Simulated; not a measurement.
Results of r²SCAN0 (plane waves, PAW) for rock-salt YN.

Numerical settings: plane-wave cutoff 520 eV, 10×10×10 k mesh, Fermi–Dirac smearing 0.01 eV, scalar-relativistic PAW data made under PBE.

Cell (measured lattice):

Space group Fm-3m (No. 225); a = 4.877 Å, b = 4.877 Å, c = 4.877 Å, α = 90.00°, β = 90.00°, γ = 90.00°

```json
[
 {"atom": "Y", "site": "4a", "symmetry": "m-3m", "x": "0.0000", "y": "0.0000", "z": "0.0000"},
 {"atom": "N", "site": "4b", "symmetry": "m-3m", "x": "0.5000", "y": "0.5000", "z": "0.5000"}
]
```
(The calculation used a cell of 2 atoms; values per cell refer to that cell.)

Estimate the band gap, smallest direct gap on the k points sampled and Γ–Γ gap that the calculation returns.


band gap: 2.02 eV (on the SCF k mesh)
smallest direct gap on the k points sampled: 2.48 eV
Γ–Γ gap: 5.34 eV

Note: cell and atoms aren't relaxed at this level (pressure 0.5 GPa).

Spin–orbit coupling is not included.

Static lattice: no zero-point or thermal effects.

Cost on a shared machine: around 3 core-minutes (rough).
